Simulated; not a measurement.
Input (B3LYP-D3(BJ)/def2-TZVP):

Input:
```yaml
crystal:
  periodic: [false, false, false]
  atoms:
    - {symbol: O, position_ang: [1.77177771, 0.77655133, 0.01710331]}
    - {symbol: C, position_ang: [0.54730972, 1.09582142, -0.01610461]}
    - {symbol: C, position_ang: [-0.40581312, -0.23449226, 0.00064550]}
    - {symbol: H, position_ang: [0.13621236, -1.19323618, 0.01212971]}
    - {symbol: H, position_ang: [-1.05060358, -0.19164650, 0.88666857]}
    - {symbol: H, position_ang: [-1.05655882, -0.21483671, -0.88192027]}
basis:
  gaussian:
    orbitals: def2-TZVP
hamiltonian:
  xc: b3lyp
  dispersion: d3bj
total_charge: -1
relax: {f_tol: 0.002, max_steps: 150}
```

End of the output:

```
mean field: 0.28 GiB planned
mean field evaluation 32: about -4170.1421 eV, gradient 3.1e-3 eV
mean field -4170.13804658 eV, -153.2497465906 hartree, gradient 2.0e-5 eV, S^2 0.000000; 0 other end points of the search recorded, 0 dependent functions left out
the calculation of the forces begins
reference -4170.13824785 eV, -153.2497539874 hartree; 12, 12 occupied and 99, 99 virtual orbitals, 643 factors
relax step   4: F+E_penalty+E_count = -4170.25853209 eV  Δ(F+E_penalty+E_count) = +1.575e-3 eV  max|allowed force component| = 2.924e-1 eV/Å  Δτ_max = 0.0079 Å  (34 SCF iters, rejected (line search))
these checks for a lower state are left out or cut short: starts, cluster_reference, orbital_swaps, neighbouring_geometries, increment
integrals: 0.02 GiB planned
643 factors; their error is unknown
mean field: 0.28 GiB planned
mean field -4170.13989339 eV, -153.2498144596 hartree, gradient 2.0e-5 eV, S^2 0.000000; 0 other end points of the search recorded, 0 dependent functions left out
the calculation of the forces begins
reference -4170.14009452 eV, -153.2498218510 hartree; 12, 12 occupied and 99, 99 virtual orbitals, 643 factors
relax step   5: F+E_penalty+E_count = -4170.26044244 eV  Δ(F+E_penalty+E_count) = -3.353e-4 eV  max|allowed force component| = 4.513e-2 eV/Å  Δτ_max = 0.0032 Å  (34 SCF iters, accepted)
these checks for a lower state are left out or cut short: starts, cluster_reference, orbital_swaps, neighbouring_geometries, increment
integrals: 0.02 GiB planned
643 factors; their error is unknown
mean field: 0.28 GiB planned
mean field -4170.13996928 eV, -153.2498172485 hartree, gradient 2.0e-5 eV, S^2 0.000000; 0 other end points of the search recorded, 0 dependent functions left out
the calculation of the forces begins
reference -4170.14017035 eV, -153.2498246380 hartree; 12, 12 occupied and 99, 99 virtual orbitals, 643 factors
relax step   6: F+E_penalty+E_count = -4170.26052970 eV  Δ(F+E_penalty+E_count) = -8.726e-5 eV  max|allowed force component| = 5.584e-3 eV/Å  Δτ_max = 0.0058 Å  (33 SCF iters, accepted)
these checks for a lower state are left out or cut short: starts, cluster_reference, orbital_swaps, neighbouring_geometries, increment
integrals: 0.02 GiB planned
643 factors; their error is unknown
mean field: 0.28 GiB planned
mean field -4170.13997197 eV, -153.2498173475 hartree, gradient 2.1e-5 eV, S^2 0.000000; 0 other end points of the search recorded, 0 dependent functions left out
the calculation of the forces begins
reference -4170.14017303 eV, -153.2498247364 hartree; 12, 12 occupied and 99, 99 virtual orbitals, 643 factors
relax step   7: F+E_penalty+E_count = -4170.26053368 eV  Δ(F+E_penalty+E_count) = -3.978e-6 eV  max|allowed force component| = 5.879e-4 eV/Å  Δτ_max = 0.0019 Å  (34 SCF iters, accepted)
integrals: 0.02 GiB planned
643 factors; their error is unknown
mean field: 0.28 GiB planned
mean field evaluation 64: about -4170.1400 eV, gradient 2.1e-5 eV
mean field -4170.13997197 eV, -153.2498173475 hartree, gradient 2.1e-5 eV, S^2 0.000000; 1 other end points of the search recorded, 0 dependent functions left out
the calculation of the forces begins
reference -4170.14017303 eV, -153.2498247364 hartree; 12, 12 occupied and 99, 99 virtual orbitals, 643 factors
Total energy: -4170.26073474 eV, -153.2542552976 hartree
Atom 0 at     1.741042     0.759671     0.004712 Å, force     0.000110    -0.000340    -0.000189 eV/Å
Atom 1 at     0.542397     1.062728    -0.006043 Å, force    -0.000097     0.000524     0.000103 eV/Å
Atom 2 at    -0.401548    -0.229662     0.003379 Å, force    -0.000313     0.000482     0.000115 eV/Å
Atom 3 at     0.175653    -1.174367     0.016174 Å, force     0.000520    -0.000588    -0.000009 eV/Å
Atom 4 at    -1.061384    -0.180615     0.881106 Å, force    -0.000284    -0.000062    -0.000342 eV/Å
Atom 5 at    -1.053836    -0.199594    -0.880806 Å, force     0.000065    -0.000016     0.000323 eV/Å
Dipole moment:    -0.209725    -0.438726     0.003910 e Å
```
